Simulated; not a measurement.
Reaction (formal loss of a carbene): `N=C(O)CS` → `[CH2]` (triplet) + `N=C(O)S`

Computed with an electronic-structure code on PBE0-D4/def2-TZVP structures; ΔE is electronic, products minus reactants. CCSD(T)/CBS is the MP2 limit (def2-TZVPP, def2-QZVPP) plus CCSD(T) − MP2 in def2-TZVPP, frozen cores. This one scheme is used for every species. Functionals use def2-TZVPP. B3LYP here is the variant with VWN-RPA as its local correlation; programs differ in this. Triplets are unrestricted, without spin–orbit coupling. Each species was taken in one conformer, which may not be the lowest.

```
             level  ΔE (kcal/mol)  difference from CCSD(T)/CBS
            PBE-D4          105.6                         -0.5
         r2SCAN-D4           98.7                         -7.4
          B3LYP-D4          103.0                         -3.1
           ωB97X-V          108.6                          2.5
            B2PLYP          102.7                         -3.4
               PBE          104.0                         -2.1
            r2SCAN           98.2                         -7.9
              PBE0          103.3                         -2.8
             B3LYP          100.5                         -5.6
     HF/def2-TZVPP           71.4                        -34.7
    MP2/def2-TZVPP          106.1                          0.0
SCS-MP2/def2-TZVPP          106.3                          0.2
CCSD(T)/def2-TZVPP          103.4                         -2.7
     HF/def2-QZVPP           71.4                        -34.7
SCS-MP2/def2-QZVPP          108.2                          2.1
      HF/CBS(def2)           71.4                        -34.7
       CCSD(T)/CBS          106.1                            0
```

Largest T1 diagnostic among the species: 0.014.

In def2-TZVPP, CCSD(T) changes the Hartree–Fock value by +32.0 kcal/mol (the triples alone add +2.4 kcal/mol) and MP2 changes it by +34.6 kcal/mol. The D4 term adds +2.5 kcal/mol with B3LYP and +1.4 kcal/mol with PBE0; it sums over pairs of atoms, weighted by their polarisabilities, and B3LYP, whose exchange is more repulsive, gets the larger term.

CCSD(T)/CBS has its own doubt, a few kJ/mol and more with outer-core shells, so smaller differences from it don't rank the levels.

Wall-clock times of runs on species here (3 to 10 atoms): PBE-D4/def2-TZVPP single point (3 runs), 0.5 to 2.3 s each on 2 to 4 threads; B3LYP-D4/def2-TZVPP single point (3 runs), 0.66 to 3.7 s each on 2 to 4 threads; CCSD(T)/def2-QZVPP single point, 5.5 s on 2 threads; wB97X-V/def2-TZVPP single point (3 runs), 0.96 to 6.5 s each on 2 to 4 threads; PBE0-D4/def2-TZVP relaxation (3 runs), 2.4 to 26 s each on 2 to 4 threads; PBE0-D4/def2-TZVP vibrational analysis (2 runs), 1.9 to 88 s each on 2 threads. They ran on various AMD EPYC and Arm Neoverse processors. The hosts were shared, so the times are rough. The program was a development build.
